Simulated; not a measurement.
Input (RI-MP2/def2-QZVPP):
A basis named .json is the Basis Set Exchange file of that set.

Input:
```yaml
crystal:
  periodic: [false, false, false]
  atoms:
    - {symbol: O, position_ang: [-0.00000000, -0.00000000, -0.71416636]}
    - {symbol: F, position_ang: [0.00000000, 0.00000000, 0.63481454]}
basis:
  gaussian:
    orbitals: def2-QZVPP.json
    fitting: {mean_field: def2-universal-jkfit, correlation: def2-QZVPP-RIFIT.json}
magnetization: {spin_polarized: true, initial_magnetization: 1}
correlation: {method: mp2, electrons: outside_noble_gas}
```

Output:

```
Functional definition: HF
integrals: 0.02 GiB planned
154 factors; integrals over basis functions are off by at most 1.4e0 eV
282 factors; integrals over basis functions are off by at most 7.1e-1 eV
mean field: 0.15 GiB planned
mean field evaluation 1: about -4739.2013 eV, gradient 1.6e1 eV
mean field evaluation 2: about -4740.1546 eV, gradient 5.8e0 eV
mean field evaluation 4: about -4740.4224 eV, gradient 1.6e0 eV
mean field evaluation 8: about -4740.4864 eV, gradient 4.2e-2 eV
mean field evaluation 16: about -4740.3981 eV, gradient 3.7e0 eV
mean field -4740.48643492 eV, -174.2096632662 hartree, gradient 2.2e-6 eV, S^2 0.768563; 2 other end points of the search recorded, 0 dependent functions left out
2 core orbitals not correlated
reference -4740.48643492 eV, -174.2096632662 hartree; 7, 6 occupied and 105, 106 virtual orbitals, 282 factors
second order -13.18839072 eV of doubles, -0.00000000 eV of singles
Total energy: -4753.67482564 eV, -174.6943276858 hartree
```
